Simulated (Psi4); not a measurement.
# SCAN/6-311+G(d,p) (sweep point 8) run of [NO2]− (nitrite)

What is the vertical ionisation energy of [NO2]− (nitrite) at SCAN/6-311+G** (sweep point 8)? 

Program for the calculation: Psi4 1.11.

4 further runs of the same task are left out: 4 set aside as unsound or not needed.

### Step 1. Starting point

[NO2]−: 3 atoms, total charge -1, spin state singlet. As SMILES, `O=N[O-]`. Geometry: relaxed at PBE0-D4/def2-TZVPD.

Bond lengths: O1–N2 1.245 Å, N2–O3 1.245 Å. Angles: O1–N2–O3 116.8°.

### Step 2. A single-point energy at SCAN/6-311+G(d,p) (sweep point 8)

Input file calc.in:

```
memory 1600 MB

molecule {
  -1 1
  O      0.322840     0.992650     0.287620
  N      0.325750    -0.245400     0.151990
  O     -0.648590    -0.747260    -0.439610
  units angstrom
  symmetry c1
}

set globals {
  basis 6-311+G**
  puream true
  scf_type pk
  dft_radial_points 250
  dft_spherical_points 1202
}

E, wfn = energy("scan", return_wfn=True)
```

On the command line:

```
$ psi4 -i calc.in -o calc.out -n 1
```

calc.out:

```text
[...]
  Running in c1 symmetry.
[...]
  Nuclear repulsion =   63.552463700874910
[...]
  Multiplicity = 1
[...]
  Nalpha       = 12
  Nbeta        = 12
[...]
    Number of basis functions: 66
[...]
   @RKS iter   1:  -204.93082548991973   -2.52669e-01   1.12842e-02 ADIIS/DIIS
[...]
   @RKS iter   9:  -205.14953191274711   -2.55092e-07   2.17093e-07 DIIS
[...]
    Orbital Energies [Eh]
    ---------------------
    Doubly Occupied:
       1A    -18.714381     2A    -18.714375     3A    -14.054830
       4A     -0.895178     5A     -0.725682     6A     -0.332968
       7A     -0.208544     8A     -0.199991     9A     -0.186974
      10A     -0.033133    11A      0.001351    12A      0.042656
[...]
  @RKS Final Energy:  -205.14953191274711
   => Energetics <=
    Nuclear Repulsion Energy =             63.5524637008749096
    One-Electron Energy =                -413.7001765487266312
    Two-Electron Energy =                 169.1584501142118597
    DFT Exchange-Correlation Energy =     -24.1602691791072530
    Empirical Dispersion Energy =           0.0000000000000000
    VV10 Nonlocal Energy =                  0.0000000000000000
    Total Energy =                       -205.1495319127471078
[...]
 Multipole Moments:
 ------------------------------------------------------------------------------------
     Multipole            Electronic (a.u.)      Nuclear  (a.u.)        Total (a.u.)
 ------------------------------------------------------------------------------------
 L = 1.  Multiply by 2.5417464519 to convert [e a0] to [Debye]
 Dipole X            :          0.1012563           -0.0026610            0.0985952
 Dipole Y            :         -0.0695759            0.0018292           -0.0677467
 Dipole Z            :         -0.0000000           -0.0000000           -0.0000000
 Magnitude           :                                                    0.1196271
[...]
```

It took 47 s on 1 thread of Intel Xeon at 2.70GHz, shared host; peak memory 1.2 GiB.

### Step 3. Doublet neutral NO2

Input file input.in:

```
memory 1600 mb

molecule {
  0 2
  O      0.322840     0.992650     0.287620
  N      0.325750    -0.245400     0.151990
  O     -0.648590    -0.747260    -0.439610
  symmetry c1
}

set globals {
  basis 6-311+G**
  reference uks
  puream true
  scf_type pk
  dft_radial_points 250
  dft_spherical_points 1202
  maxiter 100
}

result, w = energy("scan", return_wfn=True)
```

On the command line:

```
$ psi4 input.in input.out -n 1
```

input.out:

```text
[...]
  Running in c1 symmetry.
[...]
  Nuclear repulsion =   63.552463700874910
[...]
  Multiplicity = 2
[...]
  Nalpha       = 12
  Nbeta        = 11
[...]
    Number of basis functions: 66
[...]
   @UKS iter   1:  -204.96571587016322   -2.87560e-01   7.94412e-03 DIIS/ADIIS
[...]
   @UKS iter   9:  -205.05532463099630   -2.70882e-08   9.88625e-07 DIIS
[...]
   @S^2 Observed:                7.557291819E-01
[...]
    Orbital Energies [Eh]
    ---------------------
    Alpha Occupied:
       1A    -19.069243     2A    -19.069237     3A    -14.411312
       4A     -1.235544     5A     -1.068979     6A     -0.667576
       7A     -0.537965     8A     -0.528687     9A     -0.522707
      10A     -0.351725    11A     -0.333339    12A     -0.313545
    Alpha Virtual:
      13A     -0.160608    14A      0.058267    15A      0.095199
      16A      0.110331    17A      0.112047    18A      0.166080
      19A      0.196974    20A      0.212732    21A      0.219529
      22A      0.236400    23A      0.249834    24A      0.254103
      25A      0.300168    26A      0.320604    27A      0.373064
[...]
  @UKS Final Energy:  -205.05532463099630
   => Energetics <=
    Nuclear Repulsion Energy =             63.5524637008749096
    One-Electron Energy =                -406.0780467466108803
    Two-Electron Energy =                 161.2910995967866370
    DFT Exchange-Correlation Energy =     -23.8208411820469586
    Empirical Dispersion Energy =           0.0000000000000000
    VV10 Nonlocal Energy =                  0.0000000000000000
    Total Energy =                       -205.0553246309962958
[...]
 Multipole Moments:
 ------------------------------------------------------------------------------------
     Multipole            Electronic (a.u.)      Nuclear  (a.u.)        Total (a.u.)
 ------------------------------------------------------------------------------------
 L = 1.  Multiply by 2.5417464519 to convert [e a0] to [Debye]
 Dipole X            :          0.1627730           -0.0026610            0.1601120
 Dipole Y            :         -0.1118775            0.0018292           -0.1100483
 Dipole Z            :          0.0000000           -0.0000000            0.0000000
 Magnitude           :                                                    0.1942845
[...]
```

Wall time 66 s (1 thread of Intel Xeon at 2.70GHz, shared host); peak memory 1.2 GiB.

### Step 4. Outcome

Level: SCAN/6-311+G** (sweep point 8).

| quantity | value |
| --- | --- |
| singlet [NO2]−: total energy | -205.14953 Eh |
| singlet [NO2]−: HOMO energy | 1.16 eV |
| singlet [NO2]−: LUMO energy | 4.47 eV |
| singlet [NO2]−: HOMO–LUMO gap (to an unbound level, set by the basis) | 3.31 eV |
| doublet neutral NO2: total energy | -205.05532 Eh |
| doublet neutral NO2: dipole moment | 0.49 D |
| doublet neutral NO2: HOMO energy (highest over α and β) | -8.12 eV |
| doublet neutral NO2: LUMO energy (lowest over α and β) | -6.42 eV |
| doublet neutral NO2: ⟨S²⟩ | 0.756 |
| vertical detachment energy (to the doublet neutral) | 2.564 eV |

**Reading.** Removing an electron at fixed nuclei costs 2.56 eV (247 kJ/mol). The HOMO (singlet [NO2]−) lies at positive energy, 1.16 eV, as semi-local functionals often give for anions; only total energies tell whether the electron is bound.
